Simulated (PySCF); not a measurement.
Trends in electronic spectra. Theory: TDDFT CAM-B3LYP/def2-SVPD, vertical, gas phase, core orbitals frozen in the response in PySCF. Geometries: GFN2-xTB; one conformer of each isolated species. Triplets are in the Tamm–Dancoff approximation.

Question: Rank by computed S1–T1 gap, highest first.
A. `CN=[PH3]`
B. `CS(=O)(=O)[C@@H]1CC(=O)O1`
C. `C=CCl`
D. `C=C[C@H]1C=N1`
E. `FC(F)(F)Sc1ccco1`
F. `C#CC[P@@H](C)=O`

Answer: C (2.67 eV), E (1.74 eV), F (1.14 eV), D (0.81 eV), B (0.52 eV), A (0.33 eV).

```
                   SMILES  S1−T1 (eV)  S1 (eV)  T1 (eV)      S1 mainly    T1 mainly  f(S1)
                    C=CCl        2.67     6.90     4.23      H→L (96%)    H→L (90%)  0.289
         FC(F)(F)Sc1ccco1        1.74     5.54     3.80    H-1→L (47%)    H→L (81%)  0.082
          C#CC[P@@H](C)=O        1.14     6.59     5.45  H-2→L+1 (36%)  H→L+1 (28%)  0.000
            C=C[C@H]1C=N1        0.81     4.62     3.81      H→L (81%)    H→L (83%)  0.015
CS(=O)(=O)[C@@H]1CC(=O)O1        0.52     6.03     5.51    H-1→L (77%)  H-1→L (76%)  0.000
                 CN=[PH3]        0.33     4.96     4.63      H→L (60%)  H→L+1 (52%)  0.004
```

H and L stand for HOMO and LUMO. For `FC(F)(F)Sc1ccco1`, `C#CC[P@@H](C)=O` and `CN=[PH3]` the leading configurations of S1 and T1 differ. Singlets come from full response and triplets from the Tamm–Dancoff approximation.

Time and hardware: 6 timed runs behind this (TDDFT CAM-B3LYP/def2-SVPD; inputs of 6 to 15 atoms) took 3.9 s to 2 min of wall time each (median 30 s), on one thread of Arm Neoverse N1 (where recorded). Some hosts were shared with other jobs, which can slow a run.
